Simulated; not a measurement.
Input (RPA@PBE/def2-QZVPP): A basis named .json is the Basis Set Exchange file of that set.

Input:
```yaml
crystal:
  periodic: [false, false, false]
  atoms:
    - {symbol: Li, position_ang: [-0.00000000, -0.00000000, -1.36098014]}
    - {symbol: Li, position_ang: [0.00000000, 0.00000000, 1.36098014]}
basis:
  gaussian:
    orbitals: def2-QZVPP.json
hamiltonian:
  xc: pbe
magnetization: {spin_polarized: false}
correlation: {method: rpa, electrons: outside_noble_gas}
```

End of the output:

```
integrals: 0.02 GiB planned
392 factors; integrals over basis functions are off by at most 7.2e-4 eV
mean field: 0.14 GiB planned
mean field evaluation 1: about -406.5650 eV, gradient 6.3e0 eV
mean field evaluation 2: about -406.5640 eV, gradient 6.4e0 eV
mean field evaluation 4: about -406.9695 eV, gradient 2.2e-1 eV
mean field evaluation 8: about -406.9696 eV, gradient 1.2e-2 eV
mean field evaluation 16: about -406.9696 eV, gradient 5.2e-7 eV
mean field -406.96964906 eV, -14.9558587490 hartree, gradient 5.1e-7 eV, S^2 0.000000; 0 other end points of the search recorded, 0 dependent functions left out
2 core orbitals not correlated
reference -404.55116922 eV, -14.8669812541 hartree; 1, 1 occupied and 67, 67 virtual orbitals, 392 factors
Total energy: -406.35851320 eV, -14.9333999203 hartree
```
